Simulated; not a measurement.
**Molecular dynamics of H₃OSSi**

input.yaml

```yaml
crystal:
  periodic: [false, false, false]
  atoms:
    - { symbol: Si, position_ang: [-0.269399, 0.429191, -0.310717] }
    - { symbol: O, position_ang: [0.890993, -0.752536, 0.084591] }
    - { symbol: S, position_ang: [1.032438, -1.861111, 1.281447] }
    - { symbol: H, position_ang: [-1.591854, 0.029428, 0.214825] }
    - { symbol: H, position_ang: [-0.373827, 0.529014, -1.783738] }
    - { symbol: H, position_ang: [0.005498, 1.829559, 0.119402] }
magnetization:
  spin_polarized: true
  initial_magnetization: 1
basis:
  gaussian: { orbitals: def2-SVP }
hamiltonian:
  xc: hf
md:
  timestep: 0.5
  n_steps: 150
  ensemble: nvt_nose_hoover
  temperature: 1000.0
  initial_velocities: maxwell_boltzmann
  seed: 812386
```

Run as:

```bash
$ dft run input.yaml --threads 1 --pin off --max-ram 2048MiB --backend cpu --events-out ev --progress --plain --runs-dir out
```

It goes on from the last frame of an earlier run, with new velocities.

Output, in part (one step line in 6, the closing report, with atoms numbered from 0):

```
md step     0: t =     0.00 fs  T =  1000.0 K  F+E_penalty+E_count = -20756.01219936 eV  E_kin = 0.517040 eV  conserved = -20755.49515937 eV  (148 SCF iters)
md step     6: t =     3.00 fs  T =   834.2 K  F+E_penalty+E_count = -20755.92544661 eV  E_kin = 0.431290 eV  conserved = -20755.49416652 eV  (75 SCF iters)
md step    12: t =     6.00 fs  T =   736.9 K  F+E_penalty+E_count = -20755.87553579 eV  E_kin = 0.380994 eV  conserved = -20755.49466754 eV  (70 SCF iters)
md step    18: t =     9.00 fs  T =   497.9 K  F+E_penalty+E_count = -20755.75139138 eV  E_kin = 0.257445 eV  conserved = -20755.49433025 eV  (42 SCF iters)
md step    24: t =    12.00 fs  T =   433.7 K  F+E_penalty+E_count = -20755.71754750 eV  E_kin = 0.224215 eV  conserved = -20755.49407128 eV  (42 SCF iters)
md step    30: t =    15.00 fs  T =   674.9 K  F+E_penalty+E_count = -20755.84229924 eV  E_kin = 0.348970 eV  conserved = -20755.49486562 eV  (67 SCF iters)
md step    36: t =    18.00 fs  T =   669.0 K  F+E_penalty+E_count = -20755.83730429 eV  E_kin = 0.345891 eV  conserved = -20755.49408735 eV  (43 SCF iters)
md step    42: t =    21.00 fs  T =   832.6 K  F+E_penalty+E_count = -20755.92119190 eV  E_kin = 0.430463 eV  conserved = -20755.49491821 eV  (41 SCF iters)
md step    48: t =    24.00 fs  T =   736.2 K  F+E_penalty+E_count = -20755.86875043 eV  E_kin = 0.380669 eV  conserved = -20755.49402179 eV  (41 SCF iters)
md step    54: t =    27.00 fs  T =   913.0 K  F+E_penalty+E_count = -20755.95904897 eV  E_kin = 0.472036 eV  conserved = -20755.49489713 eV  (44 SCF iters)
md step    60: t =    30.00 fs  T =   798.0 K  F+E_penalty+E_count = -20755.89707299 eV  E_kin = 0.412594 eV  conserved = -20755.49470031 eV  (45 SCF iters)
md step    66: t =    33.00 fs  T =   486.5 K  F+E_penalty+E_count = -20755.73360941 eV  E_kin = 0.251515 eV  conserved = -20755.49400788 eV  (75 SCF iters)
md step    72: t =    36.00 fs  T =   484.7 K  F+E_penalty+E_count = -20755.73180887 eV  E_kin = 0.250633 eV  conserved = -20755.49469187 eV  (71 SCF iters)
md step    78: t =    39.00 fs  T =   444.5 K  F+E_penalty+E_count = -20755.70846904 eV  E_kin = 0.229841 eV  conserved = -20755.49381492 eV  (74 SCF iters)
md step    84: t =    42.00 fs  T =   830.9 K  F+E_penalty+E_count = -20755.90657368 eV  E_kin = 0.429590 eV  conserved = -20755.49488184 eV  (60 SCF iters)
md step    90: t =    45.00 fs  T =   915.5 K  F+E_penalty+E_count = -20755.94571126 eV  E_kin = 0.473335 eV  conserved = -20755.49443744 eV  (72 SCF iters)
md step    96: t =    48.00 fs  T =   869.6 K  F+E_penalty+E_count = -20755.91791085 eV  E_kin = 0.449607 eV  conserved = -20755.49451799 eV  (70 SCF iters)
md step   102: t =    51.00 fs  T =   651.1 K  F+E_penalty+E_count = -20755.80104505 eV  E_kin = 0.336623 eV  conserved = -20755.49455890 eV  (68 SCF iters)
md step   108: t =    54.00 fs  T =   373.3 K  F+E_penalty+E_count = -20755.65431354 eV  E_kin = 0.192990 eV  conserved = -20755.49395215 eV  (41 SCF iters)
md step   114: t =    57.00 fs  T =   440.3 K  F+E_penalty+E_count = -20755.68708301 eV  E_kin = 0.227634 eV  conserved = -20755.49453478 eV  (62 SCF iters)
md step   120: t =    60.00 fs  T =   524.2 K  F+E_penalty+E_count = -20755.72677107 eV  E_kin = 0.271022 eV  conserved = -20755.49383550 eV  (65 SCF iters)
md step   126: t =    63.00 fs  T =   973.2 K  F+E_penalty+E_count = -20755.95487230 eV  E_kin = 0.503162 eV  conserved = -20755.49512720 eV  (42 SCF iters)
md step   132: t =    66.00 fs  T =   911.4 K  F+E_penalty+E_count = -20755.91489454 eV  E_kin = 0.471237 eV  conserved = -20755.49435403 eV  (44 SCF iters)
md step   138: t =    69.00 fs  T =   796.3 K  F+E_penalty+E_count = -20755.84934692 eV  E_kin = 0.411714 eV  conserved = -20755.49455725 eV  (44 SCF iters)
md step   144: t =    72.00 fs  T =   609.6 K  F+E_penalty+E_count = -20755.74696702 eV  E_kin = 0.315187 eV  conserved = -20755.49448859 eV  (44 SCF iters)
md step   150: t =    75.00 fs  T =   420.2 K  F+E_penalty+E_count = -20755.64427329 eV  E_kin = 0.217238 eV  conserved = -20755.49368273 eV  (155 SCF iters)
Total energy: -20755.64427329 eV, -762.7558583624 hartree
Atom 0 at    -0.206170     0.366483    -0.195703 Å, force    -1.220901     0.213640    -3.528237 eV/Å
Atom 1 at     0.809143    -0.915021    -0.161154 Å, force     2.046014    -1.187093     2.021025 eV/Å
Atom 2 at     1.006203    -1.713249     1.291044 Å, force     0.017569     0.292022    -1.070990 eV/Å
Atom 3 at    -1.409323    -0.442017    -0.416970 Å, force    -0.914827     0.631784     0.204506 eV/Å
Atom 4 at     0.111320     1.144115    -1.495874 Å, force    -0.151951    -0.523405     1.056484 eV/Å
Atom 5 at    -0.290342     1.309229     0.854019 Å, force     0.224096     0.573051     1.317211 eV/Å
Dipole moment:    -0.080451     0.172434     0.287894 e Å
```

All steps were run. The conserved energy stayed within 0.26 meV per atom of its start (net change 0.25 meV per atom), so the integration is sound. The mean temperature of the second half is 32 % below the set value. A run of 0.075 ps of so small a system gives no equilibrium averages.

The same pairs are bonded in the first frame and the last. Pairs count as bonded within 1.25 times the sum of covalent radii (0.12 Å more for H–H).

Last frame:

```xyz
6
Properties=species:S:1:pos:R:3
Si -0.206 0.366 -0.196
O 0.809 -0.915 -0.161
S 1.006 -1.713 1.291
H -1.409 -0.442 -0.417
H 0.111 1.144 -1.496
H -0.290 1.309 0.854
```

Time of the run: 3.1 min on 1 thread of Arm Neoverse V1, with other jobs on the host, peak memory 0.13 GiB.
